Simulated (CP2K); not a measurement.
**One shape, several levels: C2H3NO (SMILES C=CN=O)**

Aim: a comparison of 5 runs (HF/3-21G, AM1, DFTB2, PM3, GFN1-xTB) of C2H3NO. 

Program for the calculation: CP2K 2026.2.

5 further runs of the same task are left out: 3 that didn't finish, 2 set aside as unsound or not needed.

## 1. The system as given

The species is C2H3NO (7 atoms), meant as a singlet with charge 0. As SMILES, `C=CN=O`. The C1–H5 distance was set to 1.624 Å, away from the relaxed value. At this shape a bond of the SMILES string is far longer than usual.

Bond lengths: C1–C2 1.328 Å, C2–N3 1.420 Å, N3–O4 1.204 Å, C1–H6 1.084 Å, C2–H7 1.088 Å. Angles: C1–C2–N3 116.9°, C2–N3–O4 113.9°, C1–C2–H7 125.8°, N3–C2–H7 117.3°, C2–C1–H6 119.3°. A long bond or contact: C1–H5 1.624 Å.

## 2. A single-point energy at HF/3-21G (run 1)

Contents of calc.inp:

```
&global
  project_name calc
  run_type ENERGY
  print_level MEDIUM
&end

&force_eval
  method QUICKSTEP
  &dft
    basis_set_file_name ./3_21g.basis
    potential_file_name POTENTIAL
    ! Quickstep
    &qs
      method GAPW
      eps_default 1.0E-10
    &end
    &mgrid
      cutoff 280
      rel_cutoff 50
      ngrids 4
    &end
    &poisson
      periodic NONE
      poisson_solver MULTIPOLE
    &end
    &scf
      scf_guess ATOMIC
      eps_scf 1.0E-07
      max_scf 100
      added_mos 5
      &diagonalization
        algorithm STANDARD
      &end
      &mixing
        method DIRECT_P_MIXING
        alpha 0.4
      &end
    &end
    &xc
      &xc_functional NONE
      &end
      ! exact exchange
      &hf
        fraction 1
        &screening
          eps_schwarz 1.0E-10
        &end
        &memory
          max_memory 1050
        &end
      &end
    &end
    ! extra output
    &print
      &moments
        periodic F
        reference COM
        max_moment 1
      &end
      &mo ON
        energies T
        occupation_numbers T
        ndigits 6
        &each
          qs_scf 0
        &end
        add_last NUMERIC
      &end
      &lowdin ON
      &end
      &hirshfeld OFF
      &end
    &end
  &end
  &subsys
    ! vacuum box
    &cell
      abc 7.8 11.8 9.8
      periodic NONE
    &end
    &coord
      C      3.987655     6.809484     4.535690
      C      3.810455     5.708314     5.257280
      N      4.042475     4.468334     4.605600
      O      3.866035     3.507744     5.309770
      H      3.757176     8.292257     5.155905
      H      4.295795     6.721804     3.499680
      H      3.504205     5.673374     6.300320
    &end
    &kind C
      basis_set 3-21G
      potential ALL
      lebedev_grid 194
      radial_grid 100
    &end
    &kind N
      basis_set 3-21G
      potential ALL
      lebedev_grid 194
      radial_grid 100
    &end
    &kind O
      basis_set 3-21G
      potential ALL
      lebedev_grid 194
      radial_grid 100
    &end
    &kind H
      basis_set 3-21G
      potential ALL
      lebedev_grid 194
      radial_grid 100
    &end
  &end
&end
```

Command:

```
$ OMP_NUM_THREADS=1 cp2k.psmp -i calc.inp > calc.out 2>&1
```

Log:

```text
CP2K| version string:                                       CP2K version 2026.2
[...]
 GLOBAL| Method name                                                        CP2K
[...]
 GLOBAL| Run type                                                         ENERGY
[...]
 DFT| Spin restricted Kohn-Sham (RKS) calculation                            RKS
 DFT| Multiplicity                                                             1
[...]
 DFT| Charge                                                                   0
[...]
 QS| Method:                                                                GAPW
[...]
 QS| Density cutoff [a.u.]:                                                140.0
[...]
 QS| Relative density cutoff [a.u.]:                                        25.0
[...]
                             - Atoms:                                          7
[...]
                             - Spherical basis functions:                     42
[...]
 Number of electrons:                                                         30
[...]
     1 P_Mix/Diag. 0.40E+00    0.7     0.43164200      -206.3917251290 -2.06E+02
[...]
    21 DIIS/Diag.  0.14E-06    0.2     0.00000007      -205.4075495834 -4.55E-13
  *** SCF run converged in    21 steps ***
[...]
  Overlap energy of the core charge distribution:               0.00000722472315
  Self energy of the core charge distribution:               -183.16661208576372
  Core Hamiltonian energy:                                    -26.75912654904220
  Hartree energy:                                              62.26099672769844
  Exchange-correlation energy:                                  0.00000000000000
  Hartree-Fock Exchange energy:                               -25.90172065702341
[...]
 ENERGY| Total FORCE_EVAL ( QS ) energy [hartree]           -205.407549583431575
[...]
```

Wall time 6.3 s (1 thread of Arm Neoverse V1, shared host); peak memory 0.46 GiB.

## 3. The energy at AM1 (run 2)

Contents of calc.inp:

```
&GLOBAL
   PROJECT calc
   RUN_TYPE ENERGY
   PRINT_LEVEL MEDIUM
&END GLOBAL

&FORCE_EVAL
   METHOD Quickstep
   &DFT
      ! Quickstep
      &QS
         METHOD AM1
         EPS_DEFAULT 1.0E-10
         &SE
            &COULOMB
               CUTOFF [angstrom] 50
               RC_RANGE [angstrom] 0
            &END COULOMB
            &EXCHANGE
               CUTOFF [angstrom] 50
               RC_RANGE [angstrom] 0
            &END EXCHANGE
         &END SE
      &END QS
      ! no periodic images
      &POISSON
         PERIODIC NONE
         POISSON_SOLVER ANALYTIC
      &END POISSON
      ! SCF settings
      &SCF
         SCF_GUESS ATOMIC
         EPS_SCF 1.0E-06
         MAX_SCF 100
         &DIAGONALIZATION
            ALGORITHM STANDARD
         &END DIAGONALIZATION
         &MIXING
            METHOD DIRECT_P_MIXING
            ALPHA 0.4
         &END MIXING
      &END SCF
      ! extra output
      &PRINT
         &MOMENTS
            PERIODIC F
            REFERENCE COM
            MAX_MOMENT 1
         &END MOMENTS
         &MO ON
            ENERGIES T
            OCCUPATION_NUMBERS T
            NDIGITS 6
            &EACH
               QS_SCF 0
            &END EACH
            ADD_LAST NUMERIC
         &END MO
         &HIRSHFELD OFF
         &END HIRSHFELD
      &END PRINT
   &END DFT
   ! structure
   &SUBSYS
      &CELL
         ABC 8.8 12.8 10.8
         PERIODIC NONE
      &END CELL
      &COORD
         C      0.158679     0.502777    -0.593555
         C     -0.018521    -0.598393     0.128035
         N      0.213499    -1.838373    -0.523645
         O      0.037059    -2.798963     0.180525
         H     -0.071800     1.985550     0.026660
         H      0.466819     0.415097    -1.629565
         H     -0.324771    -0.633333     1.171075
      &END COORD
      &TOPOLOGY
         &CENTER_COORDINATES
         &END CENTER_COORDINATES
      &END TOPOLOGY
   &END SUBSYS
&END FORCE_EVAL
```

Command:

```
$ OMP_NUM_THREADS=1 cp2k.psmp -i calc.inp -o calc.out
```

Log:

```text
CP2K| version string:                                       CP2K version 2026.2
[...]
 GLOBAL| Method name                                                        CP2K
[...]
 GLOBAL| Run type                                                         ENERGY
[...]
                             - Atoms:                                          7
[...]
                             - Spherical basis functions:                     19
[...]
 Number of electrons:                                                         22
[...]
     1 P_Mix/Diag. 0.40E+00    0.0     0.75228456       -24.3275815238 -2.43E+01
[...]
    17 DIIS/Diag.  0.24E-06    0.0     0.00000030       -30.1261124720 -2.39E-12
  *** SCF run converged in    17 steps ***
  Core-core repulsion energy [eV]:                           1287.08571981719570
  Core Hamiltonian energy [eV]:                             -1311.93679242211283
  Two-electron integral energy [eV]:                        -1589.84427595332136
  Electronic energy [eV]:                                   -2106.85893039877374
  Total energy [eV]:                                         -819.77321058157793
  Atomic reference energy [eV]:                               823.41004938347351
  Heat of formation [kcal/mol]:                                83.86750179282484
[...]
 SE_DIPOLE| Moment [Debye]          0.11119693      -3.40460200      -0.00507829
 SE_DIPOLE| Derivative [a.u.]       0.00000000       0.00000000       0.00000000
 ENERGY| Total FORCE_EVAL ( QS ) energy [hartree]            -30.126112472007271
[...]
```

Run time: 0.28 s. Hardware: 1 thread of Arm Neoverse V1, shared host.

## 4. A single-point energy at DFTB2 (run 3)

Contents of calc.inp:

```
&FORCE_EVAL
    METHOD Quickstep
    &DFT
        CHARGE 0
        MULTIPLICITY 1
        &QS
            METHOD DFTB
            EPS_DEFAULT 1.0E-10
            &DFTB
                SELF_CONSISTENT T
                &PARAMETER
                    PARAM_FILE_PATH DFTB/scc
                    PARAM_FILE_NAME scc_parameter
                    UFF_FORCE_FIELD uff_table
                &END
            &END
        &END
        &POISSON
            PERIODIC NONE
            POISSON_SOLVER ANALYTIC
        &END
        &SCF
            SCF_GUESS ATOMIC
            EPS_SCF 1.0E-06
            MAX_SCF 40
            &OT ON
                MINIMIZER CG
                PRECONDITIONER FULL_SINGLE_INVERSE
            &END
            &OUTER_SCF
                EPS_SCF 1.0E-06
                MAX_SCF 10
            &END
        &END
        &PRINT
            &MOMENTS
                PERIODIC F
                REFERENCE COM
                MAX_MOMENT 1
            &END
            &MO_CUBES
                NLUMO 3
                NHOMO -1
                WRITE_CUBE F
            &END
            &HIRSHFELD OFF
            &END
        &END
    &END
    &SUBSYS
        &CELL
            ABC [angstrom] 8.8 12.8 10.8
            PERIODIC NONE
        &END
        &COORD
            UNIT bohr
            C      0.2998599     0.9501108    -1.1216564
            C     -0.0349996    -1.1307989     0.2419511
            N      0.4034546    -3.4740215    -0.9895456
            O      0.0700314    -5.2892735     0.3411428
            H     -0.1356823     3.7521457     0.0503801
            H      0.8821601     0.7844196    -3.0794316
            H     -0.6137282    -1.1968259     2.2130110
        &END
        &TOPOLOGY
            &CENTER_COORDINATES
            &END
        &END
    &END
&END

&GLOBAL
    PROJECT_NAME calc
    RUN_TYPE ENERGY
    PRINT_LEVEL MEDIUM
&END
```

Command:

```
$ OMP_NUM_THREADS=1 cp2k.psmp calc.inp > calc.out
```

Log:

```text
CP2K| version string:                                       CP2K version 2026.2
[...]
 GLOBAL| Method name                                                        CP2K
[...]
 GLOBAL| Run type                                                         ENERGY
[...]
                             - Atoms:                                          7
[...]
                             - Spherical basis functions:                     19
[...]
 Number of electrons:                                                         22
[...]
     1 OT CG       0.80E-01    0.0     0.36591051        -6.2171346094 -6.22E+00
[...]
    10 OT CG       0.88E-01    0.0     0.00000054       -10.0843613605 -9.98E-12
  *** SCF run converged in    10 steps ***
[...]
 TB_DIPOLE| Moment [Debye]          0.07988831       1.56166581      -0.44221896
 TB_DIPOLE| Derivative [a.u.]       0.00000000       0.00000000       0.00000000
 *** WARNING in qs_scf_post_tb.F:608 :: Printing of MO cube files not ***
 *** implemented for TB methods.                                      ***
 ENERGY| Total FORCE_EVAL ( QS ) energy [hartree]            -10.084361360468682
[...]
```

Run time: 0.79 s. Hardware: 1 thread of Arm Neoverse V1, shared host.

Run 4 isn't shown in full; the table further down has it.

## 5. A single-point energy at GFN1-xTB (run 5)

Contents of calc.inp:

```
&GLOBAL
 PROJECT calc
 RUN_TYPE ENERGY
 PRINT_LEVEL MEDIUM
&END GLOBAL

&FORCE_EVAL
 METHOD QUICKSTEP
 &DFT
  CHARGE 0
  MULTIPLICITY 1
  &QS
   METHOD XTB
   EPS_DEFAULT 1.0E-10
   &XTB
    GFN_TYPE 1
    CHECK_ATOMIC_CHARGES F
   &END XTB
  &END QS
  &POISSON
   PERIODIC NONE
   POISSON_SOLVER ANALYTIC
  &END POISSON
  &SCF
   SCF_GUESS ATOMIC
   EPS_SCF 1.0E-06
   MAX_SCF 40
   &OT ON
    MINIMIZER DIIS
    PRECONDITIONER FULL_ALL
   &END OT
   &OUTER_SCF
    EPS_SCF 1.0E-06
    MAX_SCF 10
   &END OUTER_SCF
  &END SCF
  &PRINT
   &MOMENTS
    PERIODIC F
    REFERENCE COM
    MAX_MOMENT 1
   &END MOMENTS
   &MO_CUBES
    NLUMO 3
    NHOMO -1
    WRITE_CUBE F
   &END MO_CUBES
   &HIRSHFELD OFF
   &END HIRSHFELD
  &END PRINT
 &END DFT
 &SUBSYS
  &CELL
   ABC [angstrom] 10.8 14.8 12.8
   PERIODIC NONE
  &END CELL
  &COORD
   C      5.487655     8.309484     6.035690
   C      5.310455     7.208314     6.757280
   N      5.542475     5.968334     6.105600
   O      5.366035     5.007744     6.809770
   H      5.257176     9.792256     6.655905
   H      5.795795     8.221804     4.999680
   H      5.004205     7.173374     7.800320
  &END COORD
 &END SUBSYS
&END FORCE_EVAL
```

Command:

```
$ OMP_NUM_THREADS=1 cp2k.psmp -i calc.inp > calc.out 2>&1
```

Log:

```text
CP2K| version string:                                       CP2K version 2026.2
[...]
 GLOBAL| Method name                                                        CP2K
[...]
 GLOBAL| Run type                                                         ENERGY
[...]
                             - Atoms:                                          7
[...]
                             - Spherical basis functions:                     22
[...]
 Number of electrons:                                                         22
[...]
     1 OT DIIS     0.15E+00    0.0     0.16210501       -13.3373072896 -1.33E+01
[...]
    18 OT DIIS     0.15E+00    0.0     0.00000060       -13.5067618967 -2.19E-11
  *** SCF run converged in    18 steps ***
[...]
 TB_DIPOLE| Moment [Debye]          0.09096989       3.42674172      -0.68405295
 TB_DIPOLE| Derivative [a.u.]       0.00000000       0.00000000       0.00000000
[...]
 ENERGY| Total FORCE_EVAL ( QS ) energy [hartree]            -13.506761896665907
[...]
```

Run time: 0.46 s. Hardware: 1 thread of Arm Neoverse V1, shared host.

## 6. The series

| run | level | scheme | SCF convergence threshold | energy (Eh) | dipole moment (D) | HOMO energy (eV) | wall time |
| --- | --- | --- | --- | --- | --- | --- | --- |
| 1 | HF/3-21G | GAPW | 1e-07 | -205.407550 | 3.20 | -10.84 | 6.3 s |
| 2 | AM1 | – | 1e-06 | -30.126112 | 3.41 | -10.32 | 0.28 s |
| 3 | DFTB2 | – | 1e-06 | -10.084361 | 1.63 | – | 0.79 s |
| 4 | PM3 | – | 1e-06 | -26.973711 | 2.96 | -9.97 | 0.28 s |
| 5 | GFN1-xTB | – | 1e-06 | -13.506762 | 3.50 | -11.33 | 0.46 s |

## 7. Summary of results

| quantity | value |
| --- | --- |
| run 5: total energy | -13.50676 Eh |
| run 5: dipole moment (from atomic charges alone) | 3.50 D |
| run 5: HOMO energy | -11.33 eV |
| run 5: dispersion energy | -4.56 kJ/mol |

What this shows: The dipole moment (its size) runs from 1.63 D (DFTB2) to 3.50 D (GFN1-xTB). Some of these are taken from atomic charges alone. Force-field and semi-empirical energies have zeros of their own, so their totals don't compare. All runs together took 8.1 s, the longest 6.3 s.
